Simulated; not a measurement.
Input file:

```yaml
crystal:
  periodic: [false, false, false]
  atoms:
    - {symbol: Ge, position_ang: [0.000000, -0.060712, 0.645385]}
    - {symbol: Na, position_ang: [0.000000, -1.349126, -1.943790]}
    - {symbol: H, position_ang: [0.000000, 1.409838, 1.298405]}
basis:
  gaussian: {orbitals: aug-cc-pVDZ}
magnetization: {spin_polarized: false}
correlation: {method: ccsdt, electrons: outside_noble_gas, diis_vectors: 12}
scf: {omitted_lower_state_checks: [cluster_reference]}
```

```sh
$ dft run in.yaml --threads 1 --pin off --events-out ev --progress --plain --max-ram 2393MiB
```

Log:

```
these checks for a lower state are left out or cut short: cluster_reference
1248 factors; integrals over basis functions are off by at most 1.5e-7 eV
mean field evaluation 1: about -60890.7521 eV, gradient 6.6e0 eV
mean field evaluation 2: about -60890.7526 eV, gradient 6.6e0 eV
mean field evaluation 4: about -60891.0607 eV, gradient 6.6e-1 eV
mean field evaluation 8: about -60891.0657 eV, gradient 1.3e-3 eV
mean field evaluation 16: about -60890.4749 eV, gradient 9.4e-5 eV
mean field evaluation 32: about -60891.0633 eV, gradient 2.4e-1 eV
mean field -60891.06574210 eV, -2237.7053925755 hartree, gradient 2.2e-6 eV, S^2 0.000000; 6 other end points of the search recorded, 0 dependent functions left out; unrestricted orbitals would lower it
19 core orbitals not correlated: weight in the atoms' cores, before any rotation towards them, 1.000 or more for the frozen orbitals, at most 0.000 for the correlated occupied ones
reference -60891.06574210 eV, -2237.7053925755 hartree; 3, 3 occupied and 50, 50 virtual orbitals, 1248 factors
second order -2.41239742 eV of doubles, -0.00000000 eV of singles
cycle   1  -2.86594864 eV  change   -4.5e-1 eV  update   8.0e-2
cycle   2  -3.11815434 eV  change   -2.5e-1 eV  update   4.4e-2
cycle   3  -3.21495927 eV  change   -9.7e-2 eV  update   3.1e-2
cycle   4  -3.22005241 eV  change   -5.1e-3 eV  update   1.8e-2
cycle   5  -3.23069409 eV  change   -1.1e-2 eV  update   1.4e-2
cycle   6  -3.24225745 eV  change   -1.2e-2 eV  update   1.1e-2
cycle   7  -3.24467432 eV  change   -2.4e-3 eV  update   8.5e-3
cycle   8  -3.24976814 eV  change   -5.1e-3 eV  update   7.0e-3
cycle   9  -3.26076598 eV  change   -1.1e-2 eV  update   5.7e-3
cycle  10  -3.26262145 eV  change   -1.9e-3 eV  update   3.9e-3
cycle  11  -3.26222798 eV  change    3.9e-4 eV  update   2.3e-3
cycle  12  -3.26394771 eV  change   -1.7e-3 eV  update   1.1e-3
cycle  13  -3.26496305 eV  change   -1.0e-3 eV  update   5.2e-4
cycle  14  -3.26470455 eV  change    2.6e-4 eV  update   2.3e-4
cycle  15  -3.26467809 eV  change    2.6e-5 eV  update   1.2e-4
cycle  16  -3.26464077 eV  change    3.7e-5 eV  update   6.4e-5
cycle  17  -3.26464144 eV  change   -6.6e-7 eV  update   3.0e-5
cycle  18  -3.26466145 eV  change   -2.0e-5 eV  update   1.7e-5
cycle  19  -3.26466962 eV  change   -8.2e-6 eV  update   9.4e-6
cycle  20  -3.26466778 eV  change    1.8e-6 eV  update   4.9e-6
cycle  21  -3.26466623 eV  change    1.6e-6 eV  update   2.7e-6
cycle  22  -3.26466689 eV  change   -6.6e-7 eV  update   1.2e-6
cycle  23  -3.26466708 eV  change   -1.8e-7 eV  update   6.3e-7
Total energy: -60894.33040918 eV, -2237.8253668777 hartree
Checks for a lower state left out: cluster_reference
```

The T1 diagnostic is 0.027.

Ran on 1 thread of Arm Neoverse V1, shared host: 11 s wall, 0.24 GiB peak host memory.
